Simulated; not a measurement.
**Energy of Si (space group No. 206) less that of diamond-structure Si, by level of theory**

No measured value is used here.

| level (code) | value (meV/atom) |
|---|---|
| LDA | 122 |
| PBE | (withheld) |
| PBEsol | 119 |
| PBE-D3(BJ) | 122 |
| PBE-D4 | 121 |
| r²SCAN | (withheld) |
| r²SCAN-D4 | 176 |
| r²SCAN+rVV10 | 173 |

Problem. Fill in the missing entries.

Solution. 
- PBE, value (meV/atom): 157
- r²SCAN, value (meV/atom): 186

LDA, PBE, PBEsol, PBE-D3(BJ), PBE-D4, r²SCAN, r²SCAN-D4, r²SCAN+rVV10: the relaxation could not lower the start's symmetry, so the cell can be a saddle point above a distorted one. Each level is taken at its own relaxed cell. The program's density-functional and Hartree–Fock values are scalar-relativistic unless marked +SOC, with PAW data made under PBE.
